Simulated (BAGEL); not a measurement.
# C2H5N (n-methylmethanimine): RI-MP2/aug-cc-pVDZ (density fitting with qzvpp-jkfit)

What is the energy change on altering one bond length of C2H5N (n-methylmethanimine) at RI-MP2/aug-cc-pVDZ (density fitting with qzvpp-jkfit)? 

The calculation is run with BAGEL 1.2.2.

## (1) Starting point

The species is C2H5N (8 atoms), typed as a singlet with charge 0. SMILES: `C=NC`. The shape is that of a PBE0-D4/def2-TZVP optimisation.

Bond lengths: C1–N2 1.257 Å, N2–C3 1.439 Å, C1–H4 1.100 Å, C1–H5 1.090 Å, C3–H6 1.100 Å, C3–H7 1.093 Å, C3–H8 1.093 Å. Angles: C1–N2–C3 117.9°, N2–C1–H4 123.2°, N2–C1–H5 119.4°, N2–C3–H6 113.7°, N2–C3–H7 109.0°, N2–C3–H8 109.1°, H4–C1–H5 117.3°, H6–C3–H7 109.1°, H6–C3–H8 109.1°, H7–C3–H8 106.7°.

## (2) A single-point energy at RI-MP2/aug-cc-pVDZ (density fitting with qzvpp-jkfit)

The input, mp2.json:

```json
{ "bagel" : [

{
  "title" : "molecule",
  "basis" : "aug-cc-pvdz.json",
  "df_basis" : "qzvpp-jkfit",
  "angstrom" : "true",
  "geometry" : [
    { "atom" : "C", "xyz" : [      -0.710300,       0.748600,      -0.789300 ] },
    { "atom" : "N", "xyz" : [       0.446000,       0.313400,      -0.558400 ] },
    { "atom" : "C", "xyz" : [       0.623700,      -0.564000,       0.568100 ] },
    { "atom" : "H", "xyz" : [      -1.585200,       0.492200,      -0.173900 ] },
    { "atom" : "H", "xyz" : [      -0.872600,       1.413800,      -1.636900 ] },
    { "atom" : "H", "xyz" : [      -0.302900,      -0.759200,       1.127700 ] },
    { "atom" : "H", "xyz" : [       1.036200,      -1.514100,       0.218000 ] },
    { "atom" : "H", "xyz" : [       1.365100,      -0.130600,       1.244700 ] }
  ]
},

{
  "title" : "hf"
},

{
  "title" : "mp2",
  "ncore" : 3
}

]}
```

The basis set aug-cc-pVDZ is read from a file made from the Basis Set Exchange's data (not shown).

On the command line:

```
BAGEL_NUM_THREADS=1 BAGEL mp2.json > mp2.out
```

What it wrote:

```text
* using 1 threads per process

  ===============================================================
  ===============================================================

  *** Geometry ***

  { "atom" : "C", "xyz" : [     -1.342272,      1.414649,     -1.491561 ] },
  { "atom" : "N", "xyz" : [      0.842818,      0.592240,     -1.055223 ] },
  { "atom" : "C", "xyz" : [      1.178622,     -1.065806,      1.073553 ] },
  { "atom" : "H", "xyz" : [     -2.995594,      0.930123,     -0.328623 ] },
  { "atom" : "H", "xyz" : [     -1.648975,      2.671695,     -3.093293 ] },
  { "atom" : "H", "xyz" : [     -0.572398,     -1.434680,      2.131044 ] },
  { "atom" : "H", "xyz" : [      1.958134,     -2.861234,      0.411960 ] },
  { "atom" : "H", "xyz" : [      2.579665,     -0.246798,      2.352142 ] },

  Number of auxiliary basis functions:      317

  Since a DF basis is specified, we compute 2- and 3-index integrals:
    o Being stored without compression. Storage requirement is 0.033 GB

  Number of basis functions:      114
  Number of electrons      :       24

    * METHOD: MOLECULE                             0.20

  *** RHF ***

  === Nuclear Repulsion ===
    72.5132543014

      * DIIS with orbital gradients will be used.

  === RHF iteration (aug-cc-pvdz.json) ===
      0       -132.76846862          0.02294622           0.05
      1       -132.95919883          0.01773681           0.05
      2       -133.07688934          0.00220615           0.05
      3       -133.07975319          0.00100220           0.05
      4       -133.08030988          0.00016192           0.05
      5       -133.08033940          0.00005306           0.05
      6       -133.08034326          0.00001758           0.05
      7       -133.08034375          0.00000585           0.05
      8       -133.08034378          0.00000164           0.08
      9       -133.08034378          0.00000043           0.07
     10       -133.08034378          0.00000017           0.05
     11       -133.08034378          0.00000005           0.05
     12       -133.08034378          0.00000002           0.05
     13       -133.08034378          0.00000001           0.05
    * SCF iteration converged.

    * Permanent dipole moment:
           (    0.585294,     0.114347,    -0.332855) a.u.

    * METHOD: HF                                   0.90

  *** RHF ***

  === Nuclear Repulsion ===
    72.5132543014

      * DIIS with orbital gradients will be used.

  === RHF iteration (aug-cc-pvdz.json) ===
      0       -133.08034378          0.00000000           0.07
    * SCF iteration converged.

    * Permanent dipole moment:
           (    0.585294,     0.114348,    -0.332856) a.u.

  === DF-MP2 calculation ===

    * freezing 3 orbitals
    * 3-index integral transformation done
    * assembly done

      MP2 correlation energy:   -0.4613427801      0.04

      MP2 total energy:       -133.5416865632

    * METHOD: MP2                                  0.19

  ===============================================================
```

It took 1.6 s on 1 thread of Intel Xeon Platinum 8259CL at 2.50GHz (Skylake/Cascade Lake), shared host; peak memory 0.1 GiB.

## (3) The distorted shape at the same level

The input, calc.json:

```json
{ "bagel" : [

{
  "title" : "molecule",
  "basis" : "aug-cc-pvdz.json",
  "df_basis" : "qzvpp-jkfit",
  "angstrom" : true,
  "geometry" : [
    { "atom" : "C", "xyz" : [      -0.579027,       0.787071,      -0.881637 ] },
    { "atom" : "N", "xyz" : [       0.577273,       0.351871,      -0.650737 ] },
    { "atom" : "C", "xyz" : [       0.754973,      -0.525529,       0.475763 ] },
    { "atom" : "H", "xyz" : [      -1.585200,       0.492200,      -0.173900 ] },
    { "atom" : "H", "xyz" : [      -0.741327,       1.452271,      -1.729237 ] },
    { "atom" : "H", "xyz" : [      -0.171627,      -0.720729,       1.035363 ] },
    { "atom" : "H", "xyz" : [       1.167473,      -1.475629,       0.125663 ] },
    { "atom" : "H", "xyz" : [       1.496373,      -0.092129,       1.152363 ] }
  ]
},

{ "title" : "hf" },

{ "title" : "mp2", "ncore" : 3 }

]}
```

The basis set aug-cc-pVDZ is read from a file made from the Basis Set Exchange's data (not shown).

On the command line:

```
BAGEL_NUM_THREADS=1 BAGEL calc.json > calc.out
```

What it wrote:

```text
* using 1 threads per process

  ===============================================================
  ===============================================================

  *** Geometry ***

  { "atom" : "C", "xyz" : [     -1.094202,      1.487349,     -1.666052 ] },
  { "atom" : "N", "xyz" : [      1.090888,      0.664940,     -1.229715 ] },
  { "atom" : "C", "xyz" : [      1.426692,     -0.993106,      0.899062 ] },
  { "atom" : "H", "xyz" : [     -2.995594,      0.930123,     -0.328623 ] },
  { "atom" : "H", "xyz" : [     -1.400905,      2.744394,     -3.267784 ] },
  { "atom" : "H", "xyz" : [     -0.324328,     -1.361980,      1.956553 ] },
  { "atom" : "H", "xyz" : [      2.206204,     -2.788535,      0.237469 ] },
  { "atom" : "H", "xyz" : [      2.827735,     -0.174099,      2.177650 ] },

  Number of auxiliary basis functions:      317

  Since a DF basis is specified, we compute 2- and 3-index integrals:
    o Being stored without compression. Storage requirement is 0.033 GB

  Number of basis functions:      114
  Number of electrons      :       24

    * METHOD: MOLECULE                             0.38

  *** RHF ***

  === Nuclear Repulsion ===
    71.9580245172

      * DIIS with orbital gradients will be used.

  === RHF iteration (aug-cc-pvdz.json) ===
      0       -132.73970769          0.02337943           0.05
      1       -132.92509169          0.01901875           0.05
      2       -133.06219678          0.00231245           0.05
      3       -133.06545723          0.00105313           0.05
      4       -133.06610912          0.00018903           0.05
      5       -133.06615504          0.00006877           0.05
      6       -133.06616146          0.00002219           0.05
      7       -133.06616218          0.00000980           0.05
      8       -133.06616227          0.00000300           0.05
      9       -133.06616228          0.00000058           0.05
     10       -133.06616228          0.00000018           0.05
     11       -133.06616228          0.00000008           0.05
     12       -133.06616228          0.00000003           0.06
     13       -133.06616228          0.00000001           0.05
    * SCF iteration converged.

    * Permanent dipole moment:
           (    0.519121,     0.107863,    -0.303702) a.u.

    * METHOD: HF                                   0.84

  *** RHF ***

  === Nuclear Repulsion ===
    71.9580245172

      * DIIS with orbital gradients will be used.

  === RHF iteration (aug-cc-pvdz.json) ===
      0       -133.06616228          0.00000000           0.04
    * SCF iteration converged.

    * Permanent dipole moment:
           (    0.519121,     0.107862,    -0.303702) a.u.

  === DF-MP2 calculation ===

    * freezing 3 orbitals
    * 3-index integral transformation done
    * assembly done

      MP2 correlation energy:   -0.4650124752      0.04

      MP2 total energy:       -133.5311747562

    * METHOD: MP2                                  0.16

  ===============================================================
```

Wall time 1.7 s (1 thread of Intel Xeon Platinum 8259CL at 2.50GHz (Skylake/Cascade Lake), shared host); peak memory 0.099 GiB.

## (4) Outcome

Level: RI-MP2/aug-cc-pVDZ (density fitting with qzvpp-jkfit), 3 core orbitals frozen.

| quantity | value |
| --- | --- |
| first shape: total energy | -133.54169 Eh |
| first shape: correlation energy (3 core orbitals frozen) | -461.3 mEh |
| distorted shape: total energy | -133.53117 Eh |
| distorted shape: correlation energy (3 core orbitals frozen) | -465.0 mEh |
| energy change with the C1–H4 bond stretched from 1.100 to 1.265 Å | 0.286 eV |

**Reading.** With the C1–H4 bond stretched from 1.100 to 1.265 Å the energy rises by 0.29 eV (27.6 kJ/mol). The first shape isn't relaxed at this level, so the change isn't measured from a minimum.
